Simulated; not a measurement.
**Molecular dynamics of CH2NaO**

The input (input.yaml):

```yaml
crystal:
  periodic: [false, false, false]
  atoms:
    - { symbol: O, position_ang: [-0.143312, -0.210858, 0.691216] }
    - { symbol: C, position_ang: [0.162781, 0.149727, -0.698291] }
    - { symbol: Na, position_ang: [-0.850395, 1.86892, 0.248042] }
    - { symbol: H, position_ang: [0.155494, -1.094983, 0.921926] }
    - { symbol: H, position_ang: [0.675431, -0.712806, -1.162894] }
magnetization:
  spin_polarized: true
  initial_magnetization: 1
basis:
  gaussian: { orbitals: def2-SVPD }
hamiltonian:
  xc: r2scanh
md:
  timestep: 0.5
  n_steps: 150
  ensemble: nve
  temperature: 300.0
  initial_velocities: maxwell_boltzmann
  seed: 469112
```

Launched with:

```bash
$ dft run input.yaml --threads 2 --pin off --max-ram 3072MiB --backend cpu --events-out ev --progress --plain --runs-dir out
```

It starts from a relaxed structure.

Output, in part (one step line in 6, the closing report, with atoms numbered from 0):

```
md step     0: t =     0.00 fs  T =   300.0 K  F+E_penalty+E_count = -7523.56095621 eV  E_kin = 0.116334 eV  conserved = -7523.44462221 eV  (44 SCF iters)
md step     6: t =     3.00 fs  T =   255.6 K  F+E_penalty+E_count = -7523.54353443 eV  E_kin = 0.099107 eV  conserved = -7523.44442737 eV  (36 SCF iters)
md step    12: t =     6.00 fs  T =   202.4 K  F+E_penalty+E_count = -7523.52278414 eV  E_kin = 0.078477 eV  conserved = -7523.44430675 eV  (36 SCF iters)
md step    18: t =     9.00 fs  T =   214.9 K  F+E_penalty+E_count = -7523.52780902 eV  E_kin = 0.083316 eV  conserved = -7523.44449270 eV  (37 SCF iters)
md step    24: t =    12.00 fs  T =   247.8 K  F+E_penalty+E_count = -7523.54063724 eV  E_kin = 0.096087 eV  conserved = -7523.44455001 eV  (37 SCF iters)
md step    30: t =    15.00 fs  T =   228.0 K  F+E_penalty+E_count = -7523.53273798 eV  E_kin = 0.088400 eV  conserved = -7523.44433837 eV  (36 SCF iters)
md step    36: t =    18.00 fs  T =   205.2 K  F+E_penalty+E_count = -7523.52404090 eV  E_kin = 0.079557 eV  conserved = -7523.44448437 eV  (37 SCF iters)
md step    42: t =    21.00 fs  T =   177.8 K  F+E_penalty+E_count = -7523.51345198 eV  E_kin = 0.068928 eV  conserved = -7523.44452406 eV  (37 SCF iters)
md step    48: t =    24.00 fs  T =   155.2 K  F+E_penalty+E_count = -7523.50447955 eV  E_kin = 0.060165 eV  conserved = -7523.44431459 eV  (36 SCF iters)
md step    54: t =    27.00 fs  T =   176.0 K  F+E_penalty+E_count = -7523.51269976 eV  E_kin = 0.068246 eV  conserved = -7523.44445395 eV  (37 SCF iters)
md step    60: t =    30.00 fs  T =   176.2 K  F+E_penalty+E_count = -7523.51287074 eV  E_kin = 0.068329 eV  conserved = -7523.44454138 eV  (37 SCF iters)
md step    66: t =    33.00 fs  T =   152.7 K  F+E_penalty+E_count = -7523.50357207 eV  E_kin = 0.059195 eV  conserved = -7523.44437712 eV  (37 SCF iters)
md step    72: t =    36.00 fs  T =   141.1 K  F+E_penalty+E_count = -7523.49908082 eV  E_kin = 0.054728 eV  conserved = -7523.44435268 eV  (39 SCF iters)
md step    78: t =    39.00 fs  T =   152.7 K  F+E_penalty+E_count = -7523.50377156 eV  E_kin = 0.059198 eV  conserved = -7523.44457344 eV  (40 SCF iters)
md step    84: t =    42.00 fs  T =   132.4 K  F+E_penalty+E_count = -7523.49570702 eV  E_kin = 0.051324 eV  conserved = -7523.44438335 eV  (40 SCF iters)
md step    90: t =    45.00 fs  T =   137.0 K  F+E_penalty+E_count = -7523.49746533 eV  E_kin = 0.053118 eV  conserved = -7523.44434701 eV  (39 SCF iters)
md step    96: t =    48.00 fs  T =   149.5 K  F+E_penalty+E_count = -7523.50249721 eV  E_kin = 0.057985 eV  conserved = -7523.44451214 eV  (40 SCF iters)
md step   102: t =    51.00 fs  T =   136.3 K  F+E_penalty+E_count = -7523.49732693 eV  E_kin = 0.052858 eV  conserved = -7523.44446852 eV  (39 SCF iters)
md step   108: t =    54.00 fs  T =   107.7 K  F+E_penalty+E_count = -7523.48604583 eV  E_kin = 0.041760 eV  conserved = -7523.44428544 eV  (40 SCF iters)
md step   114: t =    57.00 fs  T =   128.5 K  F+E_penalty+E_count = -7523.49431893 eV  E_kin = 0.049848 eV  conserved = -7523.44447051 eV  (39 SCF iters)
md step   120: t =    60.00 fs  T =   155.2 K  F+E_penalty+E_count = -7523.50469375 eV  E_kin = 0.060183 eV  conserved = -7523.44451067 eV  (39 SCF iters)
md step   126: t =    63.00 fs  T =   145.3 K  F+E_penalty+E_count = -7523.50066806 eV  E_kin = 0.056333 eV  conserved = -7523.44433543 eV  (40 SCF iters)
md step   132: t =    66.00 fs  T =   122.6 K  F+E_penalty+E_count = -7523.49198612 eV  E_kin = 0.047558 eV  conserved = -7523.44442770 eV  (40 SCF iters)
md step   138: t =    69.00 fs  T =   116.4 K  F+E_penalty+E_count = -7523.48960976 eV  E_kin = 0.045119 eV  conserved = -7523.44449097 eV  (39 SCF iters)
md step   144: t =    72.00 fs  T =   143.9 K  F+E_penalty+E_count = -7523.50015369 eV  E_kin = 0.055785 eV  conserved = -7523.44436885 eV  (38 SCF iters)
md step   150: t =    75.00 fs  T =   174.3 K  F+E_penalty+E_count = -7523.51201173 eV  E_kin = 0.067599 eV  conserved = -7523.44441301 eV  (64 SCF iters)
Total energy: -7523.51204842 eV, -276.4839681599 hartree
Atom 0 at    -0.016998    -0.555120     0.702770 Å, force     0.285084    -0.786107     0.207932 eV/Å
Atom 1 at     0.083290     0.180345    -0.498528 Å, force    -0.057691     0.213497    -0.045162 eV/Å
Atom 2 at    -0.907518     2.093455     0.151258 Å, force     0.010687    -0.016875    -0.027874 eV/Å
Atom 3 at     0.420640    -1.427304     0.639712 Å, force    -0.320953     0.657403     0.028493 eV/Å
Atom 4 at     0.655437    -0.402231    -1.236992 Å, force     0.082873    -0.067918    -0.163389 eV/Å
Dipole moment:    -0.476324     0.930523     0.334776 e Å
```

The run went to its last step. The conserved energy stayed within 0.071 meV per atom of its start (net change 0.042 meV per atom), so the integration is sound. Over the second half the temperature averaged 0.46 of the 300 K drawn at the start: a run that starts near a minimum puts about half its kinetic energy into the potential. A run of 0.075 ps of so small a system gives no equilibrium averages.

The same pairs are bonded in the first frame and the last. Pairs count as bonded within 1.25 times the sum of covalent radii (0.12 Å more for H–H).

Last frame:

```xyz
5
Properties=species:S:1:pos:R:3
O -0.017 -0.555 0.703
C 0.083 0.180 -0.498
Na -0.907 2.094 0.151
H 0.421 -1.427 0.640
H 0.655 -0.402 -1.237
```

Time of the run: 14 min on 2 threads of Arm Neoverse N1, with other jobs on the host, peak memory 0.25 GiB.
